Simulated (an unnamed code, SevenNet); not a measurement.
## How the equilibrium volume per atom of trigonal Se moves with the method

No measured value is used here.

```json
[
 {"level (code)": "SevenNet-l3i5", "value (Å³/atom)": "34.72"},
 {"level (code)": "LDA (unnamed code)", "value (Å³/atom)": "23.01"},
 {"level (code)": "PBE (unnamed code)", "value (Å³/atom)": "29.85"},
 {"level (code)": "PBE-D4 (unnamed code)", "value (Å³/atom)": "24.40"},
 {"level (code)": "PBEsol-D3(BJ) (unnamed code)", "value (Å³/atom)": "22.37"},
 {"level (code)": "r²SCAN (unnamed code)", "value (Å³/atom)": "29.26"},
 {"level (code)": "r²SCAN-D4 (unnamed code)", "value (Å³/atom)": "27.52"},
 {"level (code)": "HSE06 (unnamed code)", "value (Å³/atom)": "33.26"}
]
```

SevenNet-l3i5: the chains lie further apart than under PBE, as they also do under HSE06. SevenNet-l3i5: the cell moved over 20 % in volume from its start. LDA: LDA has no dispersion term either, though it tends to give short spacings of layers, chains or molecules. PBE, r²SCAN and, most of all, HSE06: for a layered or molecular solid the relaxed cell lies over 5 % above the published volume, where the minimum can be shallow. PBE, r²SCAN, HSE06: the cell comes from a level without a dispersion term, which matters for the spacing of layers, chains or molecules. Cutoffs and k meshes differ between the levels. The unnamed code's density-functional and Hartree–Fock values are scalar-relativistic unless marked +SOC, with PAW data made under PBE.

Machine-learned potentials (SevenNet-l3i5) are trained on DFT data: a solid inside that data is no test of them.

The unnamed code is an electronic-structure program.
